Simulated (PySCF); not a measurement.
**SiNH5 (Si(NH2)H3): levels of theory compared**

We compute a comparison of 6 runs (M06-2X/STO-3G, PBE0/STO-3G, SVWN5/STO-3G, UPBE0/STO-3G, NEVPT2(2,2)/STO-3G, UCCSD(T)/STO-3G) of SiNH5 (Si(NH2)H3). 

Program for the calculation: PySCF 2.14.0.

1 further run of the same task is left out (set aside as unsound or not needed).

## (1) The structure to begin with

The species is SiNH5 (7 atoms), meant as a singlet with charge 0. SMILES: `[H][Si]([H])([H])N`. The Si1–N2 distance was set to 3.101 Å, away from the relaxed value. At this shape a bond of the SMILES string is far longer than usual.

Bond lengths: N2–H3 1.007 Å, N2–H4 1.007 Å, Si1–H5 1.460 Å, Si1–H6 1.461 Å, Si1–H7 1.472 Å. Angles: H3–N2–H4 109.5°, H5–Si1–H6 113.3°, H5–Si1–H7 109.2°, H6–Si1–H7 109.1°. A long bond or contact: Si1–N2 3.101 Å.

## (2) The energy at M06-2X/STO-3G (run 1)

File input.py:

```python
from pyscf import gto, dft

molecule = gto.Mole()
molecule.atom = '''
Si    -0.139409    -0.262054    -3.878238
N      0.171323     0.337675     1.943697
H      1.337321    -0.809162     2.917340
H     -1.443108     0.580902     2.921233
H      2.484362    -0.285298    -4.733433
H     -1.551469     1.943200    -4.753389
H     -1.411440    -2.571469    -4.767505
'''
molecule.charge = 0
molecule.unit = 'bohr'
molecule.verbose = 4
molecule.basis = 'sto-3g'
molecule.max_memory = 1860
molecule.build()

myscf = dft.RKS(molecule, xc='m06-2x')
myscf.grids.level = 5
myscf.conv_tol = 1e-10
myscf.kernel()
if not myscf.converged:
    myscf = myscf.newton().run(myscf.mo_coeff, myscf.mo_occ)

energy = myscf.e_tot
print(f'total energy: {energy:.8f} hartree')
```

The run is started by

```sh
OMP_NUM_THREADS=1 python input.py
```

Output:

```text
PySCF version 2.14.0

[... 80 lines left out ...]
converged SCF energy = -342.905824936598
total energy: -342.90582494 hartree
```

Run time: 4.5 s. Hardware: 1 thread of Arm Neoverse V2, shared host; peak memory 0.21 GiB.

## (3) A single-point energy at PBE0/STO-3G (run 2)

File geometry.xyz:

```xyz
7
H5NSi
Si    -0.073772    -0.138673    -2.052275
N      0.090660     0.178690     1.028560
H      0.707680    -0.428190     1.543790
H     -0.763660     0.307400     1.545850
H      1.314668    -0.150973    -2.504825
H     -0.821002     1.028297    -2.515385
H     -0.746902    -1.360763    -2.522855
```

File calc.py:

```python
from pyscf import gto, dft

mol = gto.M(
    atom='geometry.xyz',
    max_memory=1860,
    basis='sto-3g',
    verbose=3,
    charge=0,
)

mf = dft.RKS(mol)
mf.xc = 'pbe0'
mf.grids.level = 5
mf.conv_tol = 1e-10
mf.kernel()
if not mf.converged:
    mf = mf.newton().run(mf.mo_coeff, mf.mo_occ)

e_tot = mf.e_tot
print('Final energy', e_tot)
```

The run is started by

```sh
OMP_NUM_THREADS=1 python calc.py
```

Output:

```text
converged SCF energy = -342.742292150078
Final energy -342.7422921500779
```

Run time: 5.7 s. Hardware: 1 thread of Arm Neoverse V2, shared host; peak memory 0.2 GiB.

Runs 3 to 5 aren't shown in full; the table further down has their settings and results.

## (4) A single-point energy at UCCSD(T)/STO-3G (run 6)

File run.py:

```python
from pyscf import gto, scf, cc

molecule = gto.M(
    atom='''
Si      -0.073772      -0.138673      -2.052275
N        0.090660       0.178690       1.028560
H        0.707680      -0.428190       1.543790
H       -0.763660       0.307400       1.545850
H        1.314668      -0.150973      -2.504825
H       -0.821002       1.028297      -2.515385
H       -0.746902      -1.360763      -2.522855
''',
    charge=0,
    basis='sto-3g',
    max_memory=1860,
    verbose=4,
)

hf = scf.UHF(molecule)
hf.conv_tol = 1e-10
hf.kernel()
if not hf.converged:
    hf = hf.newton().run(hf.mo_coeff, hf.mo_occ)
for _ in range(3):
    mo, _, stable, _ = hf.stability(return_status=True)
    if stable:
        break
    hf.kernel(hf.make_rdm1(mo, hf.mo_occ))

mycc = cc.CCSD(hf, frozen=6)
mycc.kernel()
e_t = mycc.ccsd_t()
etot = mycc.e_tot + e_t
print(f'total energy: {etot:.8f} hartree')
```

The run is started by

```sh
OMP_NUM_THREADS=1 python run.py
```

Output:

```text
PySCF version 2.14.0

[... 119 lines left out ...]
converged SCF energy = -341.958455570819  <S^2> = 4.305889e-12  2S+1 = 1
[... 72 lines left out ...]
converged SCF energy = -342.108227218518  <S^2> = 0.99672173  2S+1 = 2.2331339
[... 14 lines left out ...]
Init t2, MP2 energy = -0.0634629056109541
[... 31 lines left out ...]
UCCSD converged
[... 2 lines left out ...]
total energy: -342.20539595 hartree
```

Run time: 0.84 s. Hardware: 1 thread of Arm Neoverse V2, shared host; peak memory 0.12 GiB.

## (5) All runs side by side

```csv
run,level,follow instability,integration grid,energy (Eh),dipole moment (D) of the reference,HOMO energy (eV),LUMO energy (eV),wall time
1,M06-2X/STO-3G,–,5,-342.905825,1.46,-3.39,0.64,4.5 s
2,PBE0/STO-3G,–,5,-342.742292,1.36,-2.32,-0.14,5.7 s
3,SVWN5/STO-3G,–,5,-341.235431,1.26,-0.86,-0.71,5.1 s
4,UPBE0/STO-3G,yes,5,-342.788372,1.92,-2.63,1.26,26 s
5,"NEVPT2(2,2)/STO-3G",–,–,-342.176634,2.36,-4.31,2.98,0.6 s
6,UCCSD(T)/STO-3G,yes,–,-342.205396,2.47,-5.87,7.32,0.84 s
```

## (6) Outcome

| quantity | value |
| --- | --- |
| run 6: total energy | -342.20540 Eh |
| run 6: dipole moment (Hartree–Fock density) | 2.47 D |
| run 6: HOMO energy (Hartree–Fock orbitals) | -5.87 eV |
| run 6: LUMO energy (Hartree–Fock orbitals) | 7.32 eV |
| run 6: HOMO–LUMO gap (Hartree–Fock orbitals) | 13.19 eV |
| run 6: correlation energy (6 core orbitals frozen) | -97.2 mEh |
| run 6: (T) correction | -0.51 mEh |
| run 6: ⟨S²⟩ of the reference determinant | 0.997 |
| run 6: T1 diagnostic | 0.009 |

**Reading.** Over runs 1, 2, 3, 4 the dipole moment (its size) runs from 1.26 D (SVWN5/STO-3G) to 1.92 D (UPBE0/STO-3G). Over runs 1, 2, 3, 4 the HOMO–LUMO gap runs from 0.14 eV (SVWN5/STO-3G) to 4.03 eV (M06-2X/STO-3G). Totals of different functionals can't be ranked against each other. In runs 1, 2, 3, 4, 5, 6 the basis is minimal, so the values are rough. In runs 1, 2, 3 a closed-shell determinant meets a far-stretched bond, which it describes badly. Spin contamination of the reference: run 6 ⟨S²⟩ = 1.00, run 4 ⟨S²⟩ = 0.93. Where it is this large, the reference is a mixture of spin states, and values that rest on it are in doubt. All runs together took 42 s, the longest 26 s.
